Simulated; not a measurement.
fcc Cu, treated with HSE06 (plane waves, PAW).

Bulk and slab geometries come from r²SCAN and were not relaxed again under HSE06, which leaves forces of up to 0.29 eV/Å in the slab and a pressure of 6.6 GPa in the bulk. The unreconstructed slab of the (100) face has 6 atoms, two equal faces of 6.397 Å² each and an energy of -39743.8292 eV. A bulk cell of 2 atoms with the same orientation and in-plane k mesh has -13248.3193 eV. Energies are extrapolated to zero smearing.

Run with plane-wave cutoff 500 eV, 10×10×1 k mesh (along the axes of the cell as run), Fermi–Dirac smearing 0.1 eV, scalar-relativistic PAW data made under PBE.

Worked out: γ = (E_slab − N E_bulk per atom)/2A = [-39743.8292 − 6 × (-13248.3193/2)]/(2 × 6.397) = 0.0882 eV/Å². With 16.022 J/m² per eV/Å² this is 1.41 J/m², or 0.56 eV per surface cell and face.

Note: exact exchange on metals is sensitive to the k mesh and can open a false gap; the run warned that the count of filled bands differs between k points; the run warned that its SCF threshold was loose for the stress; the run warned that its exchange threshold was loose for the stress.
